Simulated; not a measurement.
`COCF` + `O=CO` → `COCOC=O` + H–F  (substitution at a C–F bond)

Calculated with an electronic-structure code (gas phase, PBE0-D4/def2-TZVP geometries, no zero-point term in ΔE). CCSD(T)/CBS is the MP2 limit (def2-TZVPP, def2-QZVPP) plus CCSD(T) − MP2 in def2-TZVPP, frozen cores. This one scheme is used for every species. DFT in def2-TZVPP. B3LYP here is the variant with VWN-RPA as its local correlation; programs differ in this. One conformer a species, not always the lowest.

`COCF`:

Z-matrix (Å, degrees):
```
C
O 1 1.414
H 1 1.097 2 110.8
H 1 1.089 2 107.0 3 118.9
H 1 1.093 2 111.3 3 -121.6
C 2 1.362 1 114.0 3 55.1
F 6 1.383 2 111.4 1 70.0
H 6 1.099 2 112.1 1 -48.8
H 6 1.091 2 107.6 1 -172.1
```

`O=CO`:

Z-matrix (Å, degrees):
```
C
O 1 1.194
O 1 1.335 2 125.1
H 1 1.099 2 125.1 3 -180.0
H 3 0.969 1 107.3 2 0.0
```

`COCOC=O`:

Cartesian coordinates in Å:
```
C -0.347 -0.073 1.898
O 0.842 0.041 1.143
C 0.701 -0.299 -0.170
O -0.069 0.728 -0.831
C -0.283 0.536 -2.128
O 0.108 -0.397 -2.769
H -0.770 -1.082 1.808
H -1.094 0.659 1.578
H -0.081 0.113 2.937
H 1.692 -0.341 -0.623
H 0.177 -1.253 -0.311
H -0.877 1.369 -2.531
```

H–F:

Cartesian coordinates in Å:
```
F -0.019 -0.403 0.221
H 0.019 0.403 -0.221
```

| level | ΔE (kJ/mol) | difference from CCSD(T)/CBS |
| --- | --- | --- |
| B3LYP-D4 | 12.7 | 10.5 |
| r2SCANh-D4 | 12.1 | 9.9 |
| PBE | 17.8 | 15.6 |
| BLYP | 23.3 | 21.1 |
| r2SCANh | 13.6 | 11.4 |
| BHLYP | 17.4 | 15.2 |
| HF/def2-TZVPP | 20.6 | 18.4 |
| MP2/def2-QZVPP | -1.0 | -3.2 |
| HF/CBS(def2) | 20.0 | 17.8 |
| MP2/CBS(def2) | -1.9 | -4.1 |
| CCSD(T)/CBS | 2.2 | 0 |

Largest T1 diagnostic among the species: 0.016.

Leaving LDA and LC-ωPBE aside and taking each functional with its dispersion term where it has one, the values, not all of them listed here, spread over 7.6 kJ/mol, from PBE-QIDH to B97M-V. LDA lies −8.2 kJ/mol from PBE without D4. In def2-TZVPP, CCSD(T) changes the Hartree–Fock value by −15.7 kJ/mol (the triples alone add −2.2 kJ/mol) and MP2 changes it by −19.9 kJ/mol. At CCSD(T), def2-SVP lies +11.6 kJ/mol from the extrapolated value and def2-TZVPP +2.7 kJ/mol.

CCSD(T)/CBS has its own doubt, a few kJ/mol and more with outer-core shells, so smaller differences from it don't rank the levels.

Wall-clock times of runs on species here (2 to 12 atoms): LC-wPBE/def2-TZVPP single point (2 runs), 1.3 to 1.6 s each on 2 to 4 threads; PBE0-D4/def2-TZVPP single point (4 runs), 0.15 to 3.5 s each on 2 to 4 threads; r2SCANh-D4/def2-TZVPP single point (4 runs), 0.45 to 4.7 s each on 2 to 4 threads; PBE0-D4/def2-TZVP relaxation (4 runs), 0.76 to 37 s each on 2 to 4 threads; CCSD(T)/def2-TZVPP single point (4 runs), 0.25 s to 4.1 min each on 2 to 4 threads; CCSD(T)/def2-QZVPP single point (2 runs), 0.75 s to 8 min each on 2 threads. They ran on AMD EPYC or Arm Neoverse V1 (where recorded). Some hosts were shared, so the times are rough. The program was a development build.
